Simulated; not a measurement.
Calculated with an electronic-structure code (gas phase, PBE0-D4/def2-TZVP geometries, no zero-point term in ΔE). CCSD(T)/CBS is the MP2 limit (def2-TZVPP, def2-QZVPP) plus CCSD(T) − MP2 in def2-TZVPP, frozen cores. This one scheme is used for every species. Functionals use def2-TZVPP. B3LYP here is the variant with VWN-RPA as its local correlation; programs differ in this. HSE06 is defined as in plane-wave codes. One conformer a species, not always the lowest.

Consider the substitution at a C–N bond: `NC(N)S` + H–F → `NC(F)S` + NH₃.

```tsv
level	ΔE (kcal/mol)	difference from CCSD(T)/CBS
LDA (SPW92)	0.4	-2.0
PBE-D4	-0.2	-2.6
revPBE-D4	1.2	-1.2
BLYP-D4	-1.1	-3.5
r2SCAN-D4	-1.3	-3.7
B97M-V	-2.0	-4.4
PBE0-D4	0.6	-1.8
B3LYP-D4	-0.7	-3.1
r2SCANh-D4	-0.8	-3.2
r2SCAN0-D4	-0.2	-2.6
HSE06-D4	0.6	-1.8
BHLYP-D4	-0.5	-2.9
CAM-B3LYP-D4	-1.3	-3.7
ωB97X-V	-0.9	-3.3
ωB97M-V	-0.5	-2.9
B2PLYP	-0.4	-2.8
PBE-QIDH	1.7	-0.7
PBE	-1.2	-3.6
r2SCAN	-1.5	-3.9
PBE0	-0.2	-2.6
B3LYP	-2.3	-4.7
r2SCANh	-1.1	-3.5
r2SCAN0	-0.5	-2.9
HSE06	-0.2	-2.6
BHLYP	-1.7	-4.1
LC-ωPBE	-0.8	-3.2
RPA@PBE/def2-TZVPP	1.2	-1.2
HF/def2-SVP	-1.8	-4.2
MP2/def2-SVP	2.9	0.5
CCSD/def2-SVP	1.4	-1.0
CCSD(T)/def2-SVP	1.6	-0.8
MP2/def2-TZVPP	3.6	1.2
SCS-MP2/def2-TZVPP	2.1	-0.3
CCSD/def2-TZVPP	1.4	-1.0
CCSD(T)/def2-TZVPP	1.8	-0.6
MP2/def2-QZVPP	3.9	1.5
SCS-MP2/def2-QZVPP	2.5	0.1
HF/CBS(def2)	-2.3	-4.7
MP2/CBS(def2)	4.1	1.7
CCSD/CBS(def2)	2.0	-0.4
CCSD(T)/CBS	2.4	0
```

Largest T1 diagnostic among the species: 0.011.

The D4 term adds +1.6 kcal/mol with B3LYP and +0.9 kcal/mol with PBE0; it sums over pairs of atoms, weighted by their polarisabilities, and B3LYP, whose exchange is more repulsive, gets the larger term. From PBE to PBE0 (25 % exact exchange), in def2-TZVPP and without D4, ΔE moves by +1.0 kcal/mol.

CCSD(T)/CBS has its own doubt, a few kJ/mol and more with outer-core shells, so smaller differences from it don't rank the levels.

Wall times of runs on species here (2 to 10 atoms): BLYP-D4/def2-TZVPP single point (4 runs), 0.15 to 2.8 s each; PBE-D4/def2-TZVPP single point (4 runs), 0.2 to 3.5 s each; LC-wPBE/def2-TZVPP single point (3 runs), 0.75 to 3.2 s each; r2SCANh-D4/def2-TZVPP single point (4 runs), 0.45 to 6 s each; wB97M-V/def2-TZVPP single point (4 runs), 0.55 to 14 s each; PBE0-D4/def2-TZVP vibrational analysis (4 runs), 1.2 s to 2.5 min each. They ran on 2 threads of various AMD EPYC and Arm Neoverse processors (where recorded). Some hosts were shared, and the program was a development build.
